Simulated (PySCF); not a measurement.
# Ionisation of acetone

Molecule: acetone, `CC(C)=O` (C3H6O). Numbering: `[CH3:1][C:2]([CH3:3])=[O:4]`

Level of theory: ωB97X-D3(BJ)/ma-def2-TZVP single points in PySCF, grid level 2; every species was optimised with PBE0-D3(BJ)/def2-SVP. Thermal corrections: PBE0-D3(BJ)/def2-SVP frequencies, unscaled, ideal gas at 298.15 K and 1 bar, quasi-RRHO entropy.

Frontier levels of the parent: HOMO -9.80 eV, LUMO 1.07 eV.

Oxidation to the radical cation:
* Vertical ionisation energy (electronic): 9.74 eV
* Adiabatic ionisation energy (with zero-point energy): 9.61 eV
* Adiabatic, electronic part: 9.66 eV
* Vertical gap at the product's structure: 9.56 eV
* Inner reorganisation energy (four-point): 188 meV
* Relaxation of product / of parent: 85 / 103 meV
* ⟨S²⟩ of the product: 0.756
* Largest spin populations: O4 0.83, C3 0.12, C1 0.12
* Largest changes of atomic charge: O4 0.46
* Distances that move most (Å): C1–C2 1.511 → 1.503; C2–C3 1.510 → 1.503
* Potential in DMSO: 7.15 V absolute, 2.61 V against Fc+/Fc computed at 4.53 V (solvation -24 → -260 kJ/mol)

Solvents are IEF-PCM continua (electrostatics only, gas-phase structures); absolute potentials refer to an electron at rest in vacuum. Fc+/Fc in DMSO, 4.53 V, is ωB97X-D3(BJ)/ma-def2-TZVP on PBE0-D3(BJ)/def2-SVP structures with GFN2-xTB thermal terms. Benchmark calculations put it near 5.0 V in acetonitrile and DMSO, so it is about 0.5 V low, and the value against it can read up to that much too high.

Measured values (NIST Chemistry WebBook, evaluated or the median of agreeing entries): adiabatic ionisation energy 9.70 eV (computed 9.61, difference -0.10).

Differences come from unrounded values, so a last digit can differ from that of the printed terms.

Time and hardware: the PySCF run behind this (10 atoms in its input) took 10 min of wall time on one thread of Arm Neoverse N1, with a peak memory of 0.65 GiB. The host was shared, so the time is rough.
